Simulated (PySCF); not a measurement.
**BH2F− (SMILES [BH2-]F): UMP2/STO-6G**

Aim: the vertical doublet–quartet gap of BH2F− at UMP2/STO-6G, from 2 runs. 

The calculation is run with PySCF 2.14.0.

10 further runs of the same task are left out: 10 set aside as unsound or not needed.

### Step 1. Starting point

BH2F−: 4 atoms, total charge -1, spin state doublet. SMILES: `[BH2-]F`. Geometry: relaxed at GFN2-xTB.

Bond lengths: B1–F2 1.499 Å, B1–H3 1.242 Å, B1–H4 1.242 Å. Angles: F2–B1–H3 108.4°, F2–B1–H4 108.4°, H3–B1–H4 113.0°.

### Step 2. The energy at UMP2/STO-6G

geometry.xyz

```xyz
4
BFH2
B     -0.086340     0.304430     0.102380
F      1.031910    -0.468820     0.732960
H     -1.140340    -0.333670     0.256190
H      0.194760     0.498060    -1.091520
```

calc.py

```python
from pyscf import gto, scf, mp

mol = gto.M(
    atom='geometry.xyz',
    spin=1,
    basis='sto-6g',
    charge=-1,
    max_memory=1860,
    verbose=4,
)

hf = scf.UHF(mol)
hf.conv_tol = 1e-10
hf.kernel()
if not hf.converged:
    hf = hf.newton().run(hf.mo_coeff, hf.mo_occ)

pt = mp.MP2(hf, frozen=2).run()
etot = pt.e_tot
print('E(%s) = %.9f' % ('MP2', etot))
```

The run is started by

```sh
$ OMP_NUM_THREADS=1 python calc.py
```

Output:

```text
PySCF version 2.14.0

[INPUT] num. atoms = 4
[INPUT] num. electrons = 17
[INPUT] charge = -1
[INPUT] spin (= nelec alpha-beta = 2S) = 1
[INPUT] symmetry False subgroup None
[INPUT] Mole.unit = angstrom
[INPUT] Symbol           X                Y                Z      unit          X                Y                Z       unit  Magmom
[INPUT]  1 B     -0.086340000000   0.304430000000   0.102380000000 AA   -0.163158953595   0.575289324101   0.193470160633 Bohr   0.0
[INPUT]  2 F      1.031910000000  -0.468820000000   0.732960000000 AA    1.950027285200  -0.885941401719   1.385093660261 Bohr   0.0
[INPUT]  3 H     -1.140340000000  -0.333670000000   0.256190000000 AA   -2.154930288887  -0.630544915984   0.484128935852 Bohr   0.0
[INPUT]  4 H      0.194760000000   0.498060000000  -1.091520000000 AA    0.368043060020   0.941196993601  -2.062673859485 Bohr   0.0

nuclear repulsion = 24.6815915875862
number of shells = 8
number of NR pGTOs = 72
number of NR cGTOs = 12
basis = sto-6g
ecp = {}

******** <class 'pyscf.scf.uhf.UHF'> ********
method = UHF
initial guess = minao
damping factor = 0
level_shift factor = 0
DIIS = <class 'pyscf.scf.diis.CDIIS'>
diis_start_cycle = 1
diis_space = 8
diis_damp = 0
SCF conv_tol = 1e-10
SCF conv_tol_grad = None
SCF max_cycles = 50
direct_scf = True
direct_scf_tol = 1e-13
number electrons alpha = 9  beta = 8
Set gradient conv threshold to 1e-05
init E= -124.336433035746
[... the frontier-level lines of each cycle are left out ...]

cycle= 1 E= -124.488455687063  delta_E= -0.152  |g|= 0.233  |ddm|= 1.54
cycle= 2 E= -124.547408817747  delta_E= -0.059  |g|= 0.056  |ddm|= 0.423
cycle= 3 E= -124.55181338615  delta_E= -0.0044  |g|= 0.0211  |ddm|= 0.117
cycle= 4 E= -124.552646880141  delta_E= -0.000833  |g|= 0.00869  |ddm|= 0.057
cycle= 5 E= -124.552814619862  delta_E= -0.000168  |g|= 0.00356  |ddm|= 0.0276
cycle= 6 E= -124.552844250586  delta_E= -2.96e-05  |g|= 0.000877  |ddm|= 0.0146
cycle= 7 E= -124.55284601218  delta_E= -1.76e-06  |g|= 0.000234  |ddm|= 0.00314
cycle= 8 E= -124.552846139608  delta_E= -1.27e-07  |g|= 7.26e-05  |ddm|= 0.000896
cycle= 9 E= -124.552846151405  delta_E= -1.18e-08  |g|= 2.19e-05  |ddm|= 0.000254
cycle= 10 E= -124.552846152473  delta_E= -1.07e-09  |g|= 4.42e-06  |ddm|= 8.74e-05
cycle= 11 E= -124.552846152515  delta_E= -4.15e-11  |g|= 1.58e-06  |ddm|= 1.56e-05
Extra cycle  E= -124.552846152519  delta_E= -4.26e-12  |g|= 8.9e-07  |ddm|= 3.48e-06
converged SCF energy = -124.552846152519  <S^2> = 0.75498144  2S+1 = 2.0049753

******** <class 'pyscf.mp.ump2.UMP2'> ********
nocc = (np.int64(7), np.int64(6)), nmo = (10, 10)
frozen orbitals 2
E(UMP2) = -124.596610545843  E_corr = -0.0437643933241699
E(SCS-UMP2) = -124.602212047546  E_corr = -0.0493658950265675
E_corr(same-spin) = -0.00363620418742661
E_corr(oppo-spin) = -0.0401281891367433
E(MP2) = -124.596610546
```

Run time: 0.87 s. Hardware: 1 thread of Arm Neoverse V1, shared host; peak memory 0.12 GiB.

### Step 3. The quartet, same level

run.py

```python
from pyscf import gto, scf, mp

molecule = gto.M(
    atom='''
B   -0.086340   0.304430   0.102380
F    1.031910  -0.468820   0.732960
H   -1.140340  -0.333670   0.256190
H    0.194760   0.498060  -1.091520
''',
    charge=-1,
    basis='sto-6g',
    verbose=3,
    spin=3,
    max_memory=1860,
)

mf = scf.UHF(molecule)
mf.conv_tol = 1e-10
mf.kernel()
if not mf.converged:
    mf = mf.newton().run(mf.mo_coeff, mf.mo_occ)

pt = mp.MP2(mf, frozen=2).run()
e_final = pt.e_tot
print('E = %.10f Eh' % e_final)
```

The run is started by

```sh
$ OMP_NUM_THREADS=1 python run.py
```

Output:

```text
WARN: HOMO 0.409802625362516 >= LUMO -0.302319557950308

WARN: HOMO 0.615410535154977 >= LUMO 0.396198551673074

WARN: HOMO 0.50665253047022 >= LUMO 0.419371616705014

converged SCF energy = -124.120326471818  <S^2> = 3.7597816  2S+1 = 4.0048878
E(UMP2) = -124.144212201154  E_corr = -0.0238857293356687
E(SCS-UMP2) = -124.147640454511  E_corr = -0.027313982693166
E = -124.1442122012 Eh
```

Run time: 0.97 s. Hardware: 1 thread of Arm Neoverse V1, shared host; peak memory 0.12 GiB.

### Step 4. Outcome

Level: UMP2/STO-6G, 2 core orbitals frozen.

| quantity | value |
| --- | --- |
| doublet: total energy | -124.59661 Eh |
| doublet: HOMO energy (Hartree–Fock orbitals) (highest over α and β) | 3.21 eV |
| doublet: LUMO energy (Hartree–Fock orbitals) (lowest over α and β) | 19.21 eV |
| doublet: correlation energy (2 core orbitals frozen) | -43.8 mEh |
| doublet: ⟨S²⟩ of the reference determinant | 0.755 |
| quartet: total energy | -124.14421 Eh |
| quartet: HOMO energy (Hartree–Fock orbitals) (highest over α and β) | 11.92 eV |
| quartet: LUMO energy (Hartree–Fock orbitals) (lowest over α and β) | 15.11 eV |
| quartet: correlation energy (2 core orbitals frozen) | -23.9 mEh |
| quartet: ⟨S²⟩ of the reference determinant | 3.760 |
| vertical energy of the quartet above the doublet | 12.310 eV |

**Reading.** At this shape the quartet lies 12.31 eV (1188 kJ/mol) above the doublet. For an anion a state so high probably lies above electron detachment. In a minimal basis such a difference can be off by several eV, whatever the method. The HOMO (doublet) lies at positive energy, 3.21 eV: the electron is unbound at this level or held by a compact basis; values depend on the basis. The HOMO (quartet) lies at positive energy, 11.92 eV: the electron is unbound at this level or held by a compact basis; values depend on the basis.
